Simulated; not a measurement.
Input file:

```yaml
crystal:
  periodic: [false, false, false]
  atoms:
    - {symbol: Br, position_ang: [0.000000, 0.000000, 0.000000]}
    - {symbol: Mg, position_ang: [0.000000, 0.000000, 2.474900]}
basis:
  gaussian: {orbitals: def2-SVP}
total_charge: -1
magnetization: {spin_polarized: false, initial_magnetization: 4}
correlation: {active_space: {ras: {orbitals: [12, 4, 24], electrons: 48, max_holes: 2, max_particles: 2}, fixed_orbitals: true}}
```

```sh
$ dft run in.yaml --threads 1 --pin off --events-out ev --progress --plain --max-ram 2393MiB
```

(1) What does the program do with this input?

Answers

(1) Stopped by an error. The settings were drawn as a stress test.
```
450 factors; integrals over basis functions are off by at most 3.2e-4 eV
mean field evaluation 1: about -75410.3274 eV, gradient 3.0e1 eV
mean field evaluation 2: about -75410.9864 eV, gradient 3.0e1 eV
mean field evaluation 4: about -75416.4009 eV, gradient 2.3e0 eV
mean field evaluation 8: about -75416.5004 eV, gradient 1.7e-1 eV
mean field evaluation 16: about -75416.5009 eV, gradient 2.4e-6 eV
mean field evaluation 32: about -75415.6588 eV, gradient 2.4e-4 eV
mean field evaluation 64: about -75416.4332 eV, gradient 1.2e0 eV
mean field evaluation 96: about -75415.0921 eV, gradient 3.4e0 eV
mean field evaluation 128: about -75415.9990 eV, gradient 4.8e-1 eV
mean field -75416.50089665 eV, -2771.5052888114 hartree, gradient 3.6e-6 eV, S^2 6.000000; 11 other end points of the search recorded, 0 dependent functions left out
reference -75416.50089665 eV, -2771.5052888114 hartree; 26, 22 occupied and 24, 28 virtual orbitals, 450 factors
Error: 1 states are sought, and the space of determinants holds 0 states of this symmetry and spin
```

Time and hardware: the calculation behind this (2 atoms in its input) lasted 2.2 s of wall time on one thread of Arm Neoverse V1. The host was shared with other jobs. The program was a development build.
